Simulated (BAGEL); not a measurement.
# SiH2Cl2 (SiCl2H2) at PBE0/aug-cc-pVDZ (density fitting with qzvpp-jkfit)

What is the energy change on altering one bond length of SiH2Cl2 (SiCl2H2) at PBE0/aug-cc-pVDZ (density fitting with qzvpp-jkfit)? 

Program for the calculation: BAGEL 1.2.2.

## Step 1: The system as given

SiH2Cl2 has 5 atoms, charge 0, and is taken as a singlet. SMILES: `[H][Si]([H])(Cl)Cl`. Geometry: relaxed at GFN2-xTB.

Bond lengths: Si1–Cl2 2.009 Å, Si1–Cl3 2.010 Å, Si1–H4 1.455 Å, Si1–H5 1.455 Å. Angles: Cl2–Si1–Cl3 109.6°, Cl2–Si1–H4 108.7°, Cl2–Si1–H5 108.7°, Cl3–Si1–H4 108.7°, Cl3–Si1–H5 108.7°, H4–Si1–H5 112.4°.

## Step 2: The energy at PBE0/aug-cc-pVDZ (density fitting with qzvpp-jkfit)

File job.json:

```json
{ "bagel": [

{
  "title": "molecule",
  "basis": "aug-cc-pvdz.json",
  "df_basis": "qzvpp-jkfit",
  "angstrom": true,
  "geometry": [
    { "atom": "Si", "xyz": [   -0.114410,    0.000100,   -0.080100 ] },
    { "atom": "Cl", "xyz": [   -0.106910,   -0.020950,    1.929170 ] },
    { "atom": "Cl", "xyz": [    1.776060,    0.014740,   -0.761640 ] },
    { "atom": "H", "xyz": [   -0.781060,    1.211900,   -0.531030 ] },
    { "atom": "H", "xyz": [   -0.773670,   -1.205780,   -0.556400 ] }
  ]
},
{ "title": "ks", "xc_func": "pbe0" },
{ "title": "print", "file": "orbitals.molden", "orbitals": true }

]}
```

The basis set aug-cc-pVDZ is read from a file made from the Basis Set Exchange's data (not shown).

On the command line:

```console
$ BAGEL_NUM_THREADS=1 BAGEL job.json > job.out
```

What it wrote:

```text
* using 1 threads per process

  ===============================================================
  ===============================================================

  *** Geometry ***

  { "atom" : "Si", "xyz" : [     -0.216204,      0.000189,     -0.151367 ] },
  { "atom" : "Cl", "xyz" : [     -0.202031,     -0.039590,      3.645603 ] },
  { "atom" : "Cl", "xyz" : [      3.356267,      0.027855,     -1.439291 ] },
  { "atom" : "H", "xyz" : [     -1.475989,      2.290159,     -1.003501 ] },
  { "atom" : "H", "xyz" : [     -1.462024,     -2.278594,     -1.051444 ] },

  Number of auxiliary basis functions:      420

  Since a DF basis is specified, we compute 2- and 3-index integrals:
    o Being stored without compression. Storage requirement is 0.033 GB

  Number of basis functions:       99
  Number of electrons      :       50

    * METHOD: MOLECULE                             0.15

  *** Kohn-Sham DFT ***

    * Removing 8143 points whose weight is below 1.00e-10
    * Grid points: 66387

  === Nuclear Repulsion ===
   195.0165139934

       - DIIS with orbital gradients will be used.

  === KS iteration (pbe0 / aug-cc-pvdz.json) ===
      0      -1194.35864777          0.07137950           0.24
      1      -1184.42969333          0.12136714           0.23
      2      -1200.17555381          0.06707262           0.23
      3      -1208.27179675          0.07135108           0.23
      4      -1210.65714659          0.01567479           0.23
      5      -1210.65010922          0.01378688           0.23
      6      -1210.75810910          0.00420129           0.23
      7      -1210.76803346          0.00091743           0.23
      8      -1210.76864580          0.00018625           0.23
      9      -1210.76867670          0.00001635           0.23
     10      -1210.76867684          0.00000342           0.23
     11      -1210.76867685          0.00000181           0.24
     12      -1210.76867686          0.00000044           0.24
     13      -1210.76867686          0.00000014           0.24
     14      -1210.76867686          0.00000011           0.23
     15      -1210.76867686          0.00000001           0.23
    * SCF iteration converged.

    * Permanent dipole moment:
           (    0.386084,    -0.000822,     0.269917) a.u.

    * METHOD: KS                                   4.02

    * METHOD: PRINT                                0.02

  ===============================================================
```

Wall time 4.5 s (1 thread of Arm Neoverse V2, shared host); peak memory 0.34 GiB.

## Step 3: The distorted shape

File input.json:

```json
{ "bagel" : [

{
  "title" : "molecule",
  "basis" : "aug-cc-pvdz.json",
  "df_basis" : "qzvpp-jkfit",
  "angstrom" : "true",
  "geometry" : [
    { "atom" : "Si", "xyz" : [      -0.116660,       0.006415,      -0.682868 ] },
    { "atom" : "Cl", "xyz" : [      -0.106910,      -0.020950,       1.929170 ] },
    { "atom" : "Cl", "xyz" : [       1.773810,       0.021055,      -1.364408 ] },
    { "atom" : "H", "xyz" : [      -0.783310,       1.218215,      -1.133798 ] },
    { "atom" : "H", "xyz" : [      -0.775920,      -1.199465,      -1.159168 ] }
  ]
},

{
  "title" : "ks",
  "xc_func" : "pbe0"
},

{
  "title" : "print",
  "file" : "orbitals.molden",
  "orbitals" : "true"
}

]}
```

The basis set aug-cc-pVDZ is read from a file made from the Basis Set Exchange's data (not shown).

On the command line:

```console
$ BAGEL_NUM_THREADS=1 BAGEL input.json > input.out
```

What it wrote:

```text
* using 1 threads per process

  ===============================================================
  ===============================================================

  *** Geometry ***

  { "atom" : "Si", "xyz" : [     -0.220455,      0.012123,     -1.290433 ] },
  { "atom" : "Cl", "xyz" : [     -0.202031,     -0.039590,      3.645603 ] },
  { "atom" : "Cl", "xyz" : [      3.352015,      0.039788,     -2.578357 ] },
  { "atom" : "H", "xyz" : [     -1.480241,      2.302093,     -2.142568 ] },
  { "atom" : "H", "xyz" : [     -1.466276,     -2.266660,     -2.190510 ] },

  Number of auxiliary basis functions:      420

  Since a DF basis is specified, we compute 2- and 3-index integrals:
    o Being stored without compression. Storage requirement is 0.033 GB

  Number of basis functions:       99
  Number of electrons      :       50

    * METHOD: MOLECULE                             0.15

  *** Kohn-Sham DFT ***

    * Removing 7549 points whose weight is below 1.00e-10
    * Grid points: 66981

  === Nuclear Repulsion ===
   173.2937433322

       - DIIS with orbital gradients will be used.

  === KS iteration (pbe0 / aug-cc-pvdz.json) ===
      0      -1195.55991690          0.06519863           0.26
      1      -1180.19793400          0.12717082           0.25
      2      -1195.55408069          0.08518608           0.25
      3      -1199.24808032          0.10318176           0.25
      4      -1210.44422146          0.01908766           0.25
      5      -1210.65286911          0.00805765           0.24
      6      -1210.70863286          0.00368413           0.24
      7      -1210.72335863          0.00078036           0.24
      8      -1210.72377014          0.00033330           0.24
      9      -1210.72384911          0.00009388           0.24
     10      -1210.72385415          0.00002620           0.24
     11      -1210.72385448          0.00000571           0.24
     12      -1210.72385450          0.00000179           0.24
     13      -1210.72385450          0.00000053           0.24
     14      -1210.72385450          0.00000024           0.25
     15      -1210.72385450          0.00000015           0.24
     16      -1210.72385450          0.00000003           0.24
     17      -1210.72385450          0.00000001           0.24
    * SCF iteration converged.

    * Permanent dipole moment:
           (    0.270561,    -0.012941,     1.375665) a.u.

    * METHOD: KS                                   4.73

    * METHOD: PRINT                                0.02

  ===============================================================
```

It took 5.1 s on 1 thread of Arm Neoverse V2, shared host; peak memory 0.34 GiB.

## Step 4: Summary of results

At PBE0/aug-cc-pVDZ (density fitting with qzvpp-jkfit):

| quantity | value |
| --- | --- |
| first shape: total energy | -1210.76868 Eh |
| first shape: dipole moment | 1.20 D |
| first shape: HOMO energy | -9.10 eV |
| first shape: LUMO energy | -0.17 eV |
| first shape: HOMO–LUMO gap | 8.93 eV |
| distorted shape: total energy | -1210.72385 Eh |
| distorted shape: dipole moment | 3.56 D |
| distorted shape: HOMO energy | -8.45 eV |
| distorted shape: LUMO energy | -2.74 eV |
| distorted shape: HOMO–LUMO gap | 5.71 eV |
| energy change with the Si1–Cl2 bond stretched from 2.009 to 2.612 Å | 1.220 eV |

**Reading.** With the Si1–Cl2 bond stretched from 2.009 to 2.612 Å the energy rises by 1.22 eV (28 kcal/mol). The first shape isn't relaxed at this level, so the change isn't measured from a minimum.
